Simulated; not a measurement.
## Volume per atom (Å³) in related cells

A. Ni2Si (Pnma)
B. TiSi2 (Fddd)

Plane-wave PAW calculations with the program, its default PAW set. Each column's cells are at rest at that level; cells on a host keep its relaxed lattice. Cells are local rest points, mostly with their start's symmetry.

```
cell    PBE
----  -----
A     11.05
B     14.18
```

With PBE the value of B exceeds that of A by 3.13 Å³.
